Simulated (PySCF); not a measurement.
# CH2F (SMILES [CH2]F) at 6 levels

Aim: a comparison of 6 runs (U-r2SCAN/STO-6G, U-wB97X-V/STO-6G, USVWN5/STO-6G, UMP2/STO-6G, UCCSDT/STO-6G, FCI/STO-6G) of CH2F. The job is set up through a Python script.

Program for the calculation: PySCF 2.14.0.

9 further runs of the same task are left out: 9 set aside as unsound or not needed.

## Step 1: The molecule

The species is CH2F (4 atoms), meant as a doublet with charge 0. SMILES: `[CH2]F`. The C1–H4 distance was set to 1.623 Å, away from the relaxed value. At this shape a bond of the SMILES string is far longer than usual.

Bond lengths: C1–F2 1.331 Å, C1–H3 1.082 Å. Angles: F2–C1–H3 115.1°. A long bond or contact: C1–H4 1.623 Å.

## Step 2: A single-point energy at U-r2SCAN/STO-6G (run 1)

File job.py:

```python
from pyscf import gto, dft

mol = gto.M(
    atom='''
C     -0.058648     0.467922    -0.256143
F      0.921452     1.219522     0.239557
H     -0.975448     0.997822    -0.477543
H      0.027000    -1.108700     0.119000
''',
    max_memory=1860,
    verbose=3,
    basis='sto-6g',
    spin=1,
    charge=0,
)

myscf = dft.UKS(mol)
myscf.xc = 'r2scan'
myscf.grids.level = 5
myscf.conv_tol = 1e-10
myscf.kernel()
if not myscf.converged:
    myscf = myscf.newton().run(myscf.mo_coeff, myscf.mo_occ)

e_tot = myscf.e_tot
print('Final energy', e_tot)
```

On the command line:

```bash
$ OMP_NUM_THREADS=1 python job.py
```

What it wrote:

```text
WARN: HOMO -0.0910961636812737 >= LUMO -0.0910961636812734

converged SCF energy = -138.32117888383  <S^2> = 0.76194765  2S+1 = 2.0119122
Final energy -138.3211788838303
```

Wall time 6.3 s (1 thread of AMD EPYC 7B13 (Zen 3), shared host); peak memory 0.18 GiB.

## Step 3: A single-point energy at U-wB97X-V/STO-6G (run 2)

File start.xyz:

```xyz
4

C     -0.058648     0.467922    -0.256143
F      0.921452     1.219522     0.239557
H     -0.975448     0.997822    -0.477543
H      0.027000    -1.108700     0.119000
```

File input.py:

```python
from pyscf import gto, dft

mol = gto.Mole()
mol.atom = 'start.xyz'
mol.basis = 'sto-6g'
mol.verbose = 4
mol.spin = 1
mol.max_memory = 1860
mol.charge = 0
mol.build()

mf = dft.UKS(mol, xc='wb97x-v')
mf.grids.level = 5
mf.conv_tol = 1e-10
mf.nlcgrids.level = 1
mf.kernel()
if not mf.converged:
    mf = mf.newton().run(mf.mo_coeff, mf.mo_occ)

e_tot = mf.e_tot
print('Final energy', e_tot)
```

On the command line:

```bash
$ OMP_NUM_THREADS=1 python input.py
```

What it wrote:

```text
PySCF version 2.14.0

[... 117 lines left out ...]
converged SCF energy = -138.322566419642  <S^2> = 0.75847737  2S+1 = 2.0084595
Final energy -138.3225664196423
```

Wall time 22 s (1 thread of AMD EPYC 7B13 (Zen 3), shared host); peak memory 0.17 GiB.

Run 3 isn't shown in full; the table further down has it.

## Step 4: The energy at UMP2/STO-6G (run 4)

File input.py:

```python
from pyscf import gto, scf, mp

system = gto.M(
    atom='''
C     -0.110829     0.884244    -0.484040
F      1.741292     2.304563     0.452697
H     -1.843330     1.885610    -0.902425
H      0.051023    -2.095139     0.224877
''',
    basis='sto-6g',
    charge=0,
    spin=1,
    verbose=4,
    max_memory=1860,
    unit='bohr',
)

mf = scf.UHF(system)
mf.conv_tol = 1e-10
mf.kernel()
if not mf.converged:
    mf = mf.newton().run(mf.mo_coeff, mf.mo_occ)

pt = mp.MP2(mf, frozen=2).run()
etot = pt.e_tot
print(f'total energy: {etot:.8f} hartree')
```

On the command line:

```bash
$ OMP_NUM_THREADS=1 python input.py
```

What it wrote:

```text
PySCF version 2.14.0

[... 117 lines left out ...]
SCF not converged.
SCF energy = -137.713021497783 after 50 cycles  <S^2> = 0.85517664  2S+1 = 2.1025476
[... 47 lines left out ...]
converged SCF energy = -137.729219002273  <S^2> = 1.050338  2S+1 = 2.2806473
[... 1 line left out ...]
******** <class 'pyscf.mp.ump2.UMP2'> ********
nocc = (np.int64(7), np.int64(6)), nmo = (10, 10)
frozen orbitals 2
E(UMP2) = -137.787183172984  E_corr = -0.0579641707113356
E(SCS-UMP2) = -137.792149870635  E_corr = -0.0629308683624459
E_corr(same-spin) = -0.00764554210518097
E_corr(oppo-spin) = -0.0503186286061546
total energy: -137.78718317 hartree
```

Wall time 1.7 s (1 thread of AMD EPYC 7B13 (Zen 3), shared host); peak memory 0.12 GiB.

Run 5 isn't shown in full; the table further down has it.

## Step 5: The energy at FCI/STO-6G (run 6)

File job.py:

```python
from pyscf import gto, scf, mcscf

system = gto.Mole()
system.atom = [
    ('C', (-0.058648, 0.467922, -0.256143)),
    ('F', (0.921452, 1.219522, 0.239557)),
    ('H', (-0.975448, 0.997822, -0.477543)),
    ('H', (0.027000, -1.108700, 0.119000)),
]
system.charge = 0
system.basis = 'sto-6g'
system.max_memory = 1860
system.spin = 1
system.verbose = 3
system.build()

hf = scf.ROHF(system)
hf.conv_tol = 1e-10
hf.kernel()
if not hf.converged:
    hf = hf.newton().run(hf.mo_coeff, hf.mo_occ)

cas = mcscf.CASCI(hf, hf.mo_coeff.shape[-1] - 2, (system.nelec[0] - 2, system.nelec[1] - 2))  # full CI above the frozen core
cas.fix_spin_(ss=0.75)
cas.kernel()
e_final = cas.e_tot
print('Final energy', e_final)
```

On the command line:

```bash
$ OMP_NUM_THREADS=1 python job.py
```

What it wrote:

```text
converged SCF energy = -137.716172807653
CASCI E = -137.834496111171  E(CI) = -47.9711062460455  S^2 = 0.7500000
Final energy -137.83449611117123
```

Wall time 1.5 s (1 thread of AMD EPYC 7B13 (Zen 3), shared host); peak memory 0.12 GiB.

## Step 6: Overview of the runs

```csv
run,level,nlc grid,integration grid,energy (Eh),dipole moment (D) of the reference,HOMO energy (eV),LUMO energy (eV),wall time
1,U-r2SCAN/STO-6G,–,5,-138.321179,0.48,-2.00,1.73,6.3 s
2,U-wB97X-V/STO-6G,1,5,-138.322566,0.48,-5.78,4.90,22 s
3,USVWN5/STO-6G,–,5,-137.316177,0.46,-1.06,0.88,3.3 s
4,UMP2/STO-6G,–,–,-137.787183,0.91,-8.61,8.43,1.7 s
5,UCCSDT/STO-6G,–,–,-137.834402,0.91,-8.61,8.43,3.6 s
6,FCI/STO-6G,–,–,-137.834496,0.88,–,–,1.5 s
```

## Step 7: What came out

| quantity | value |
| --- | --- |
| run 6: total energy | -137.83450 Eh |
| run 6: dipole moment (Hartree–Fock density) | 0.88 D |
| run 6: correlation energy (2 core orbitals frozen) | -118.3 mEh |

Against full CI in this basis: UMP2 +47.3 mEh; UCCSDT +0.1 mEh. Over runs 1, 2, 3 the dipole moment (its size) runs from 0.46 D (USVWN5/STO-6G) to 0.48 D (U-r2SCAN/STO-6G). Totals of different functionals can't be ranked against each other. In runs 1, 2, 3, 4, 5, 6 the basis is minimal, so the values are rough. Spin contamination of the reference: run 4 ⟨S²⟩ = 1.05, run 5 ⟨S²⟩ = 1.05. All runs together took 38 s, the longest 22 s.
